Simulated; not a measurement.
Antifluorite Na₂Se, treated with RPBE (plane waves, PAW).

Numerical settings: plane-wave cutoff 520 eV, 8×8×8 k mesh, Fermi–Dirac smearing 0.01 eV, scalar-relativistic PAW data made under PBE.

Properties against volume:

```json
[
 {"V (Å³/atom)": "26.477", "P (GPa)": "1.51", "direct gap at Γ (eV)": "2.254"},
 {"V (Å³/atom)": "27.041", "P (GPa)": "0.95", "direct gap at Γ (eV)": "2.196"},
 {"V (Å³/atom)": "27.604", "P (GPa)": "0.45", "direct gap at Γ (eV)": "2.141"},
 {"V (Å³/atom)": "28.167", "P (GPa)": "-0.01", "direct gap at Γ (eV)": "2.088"},
 {"V (Å³/atom)": "28.731", "P (GPa)": "-0.42", "direct gap at Γ (eV)": "2.036"},
 {"V (Å³/atom)": "29.294", "P (GPa)": "-0.78", "direct gap at Γ (eV)": "1.987"},
 {"V (Å³/atom)": "29.857", "P (GPa)": "-1.12", "direct gap at Γ (eV)": "1.940"}
]
```

A straight line through the gaps at Γ against ln V gives a volume deformation potential dE_g(Γ)/d ln V of -2.6 eV: the gap at Γ widens under compression.

Note: the volume lies 7 % above that of the published cell.

Spin–orbit coupling is not included.
